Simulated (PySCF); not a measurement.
Method: PBE-D3(BJ)/def2-TZVP // B3LYP-D3(BJ)/def2-TZVP in PySCF 2.14.0. Isolated molecules, 0 K electronic values unless said otherwise. One relaxed conformer stands for a flexible species; it need not be the lowest. Excitations are Tamm–Dancoff values on a coarser integration grid. The basis has no diffuse functions, so Rydberg states are missing or too high.

Reference species (SMILES): `C=O` (neutral, multiplicity 1).

```json
{
 "T1 excitation (TDA)": "3.21 eV",
 "S1 excitation (TDA)": "3.93 eV",
 "S1 oscillator strength": "0.000"
}
```

After one change: the T1 excitation (TDA) falls by 2.22 eV; the S1 excitation (TDA) decreases by 2.39 eV; the S1 oscillator strength stays essentially unchanged.

Question: Which change was made? The new species is one of these.
A) `O=CC=O` (O–C–C–O torsion 180°)
B) `O=CC=S` (O–C–C–S torsion 180°)
C) `C[S@](=O)C=O` (O–S–C–O torsion 170°)
D) `COC=O` (C–O–C–O torsion 0°)

Answer: B, `O=CC=S` (O–C–C–S torsion 180°)
